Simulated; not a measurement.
A run for the program: R-wB97X-V/def2-TZVPPD on H2S (SMILES S). Files ending in .json are basis or fitting sets from the Basis Set Exchange.

Input:
```yaml
crystal:
  periodic: [false, false, false]
  atoms:
    - {symbol: S, position_ang: [-0.14422109, -0.46618844, -0.68130623]}
    - {symbol: H, position_ang: [-0.54897267, -1.74027228, -0.80640901]}
    - {symbol: H, position_ang: [-0.89930460, -0.27559249, 0.41601608]}
basis:
  gaussian:
    orbitals: def2-TZVPPD.json
hamiltonian:
  xc: {name: wB97X-V}
scf: {lower_state_search: off}
```

Task: What total energy does the run end on?

Result: -399.3436 hartree.
